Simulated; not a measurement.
Input file for the program: R-wB97M-V/def2-TZVPPD on CH2O (SMILES C=O) with ghost functions, monomers drawn apart or pushed together. Files ending in .json are basis or fitting sets from the Basis Set Exchange.

Input:
```yaml
crystal:
  periodic: [false, false, false]
  atoms:
    - {symbol: C, position_ang: [0.43440576, -0.15437601, -0.13975507]}
    - {symbol: O, position_ang: [-0.14454213, 0.89753345, -0.22196946]}
    - {symbol: H, position_ang: [-0.10029360, -1.12086560, -0.13961675]}
    - {symbol: H, position_ang: [1.53564523, -0.21590842, -0.08094594]}
basis:
  gaussian:
    orbitals: def2-TZVPPD.json
    ghost_atoms:
      - {symbol: C, position_ang: [-0.06552136, 0.54432634, 3.26178547]}
      - {symbol: O, position_ang: [0.50113844, -0.46229225, 2.92746230]}
      - {symbol: H, position_ang: [-0.22954785, 0.78370405, 4.32811821]}
      - {symbol: H, position_ang: [-0.44365292, 1.26816602, 2.51828380]}
hamiltonian:
  xc: {name: wB97M-V}
scf: {lower_state_search: off}
```

Output:

```
WARN dft: RAYON_NUM_THREADS=2 ignored (pool sized by the plan → 2); use --threads N
Functional definition: wB97M-V
these checks for a lower state are left out or cut short: stability, starts, cluster_reference, orbital_swaps, neighbouring_geometries, increment
integrals: 0.13 GiB planned
918 factors; their error is unknown
integrals: 0.17 GiB planned
300 factors; integrals over basis functions are off by at most 3.5e-5 eV
mean field: 1.22 GiB planned
mean field evaluation 1: about -3113.3399 eV, gradient 3.9e1 eV
mean field evaluation 2: about -3111.3887 eV, gradient 5.4e1 eV
mean field evaluation 4: about -3115.9636 eV, gradient 1.3e0 eV
mean field evaluation 8: about -3115.9649 eV, gradient 3.9e-1 eV
mean field evaluation 16: about -3115.9651 eV, gradient 9.4e-6 eV
mean field -3115.96511115 eV, -114.5096057577 hartree, gradient 9.4e-6 eV, S^2 0.000000; 0 other end points of the search recorded, 0 dependent functions left out
reference -3115.96515961 eV, -114.5096075387 hartree; 8, 8 occupied and 214, 214 virtual orbitals, 918 factors
Total energy: -3115.96515961 eV, -114.5096075387 hartree
Checks for a lower state left out: stability, starts, cluster_reference, orbital_swaps, neighbouring_geometries, increment
```

Self-consistency was reached.

Cost: roughly 7 core-seconds.
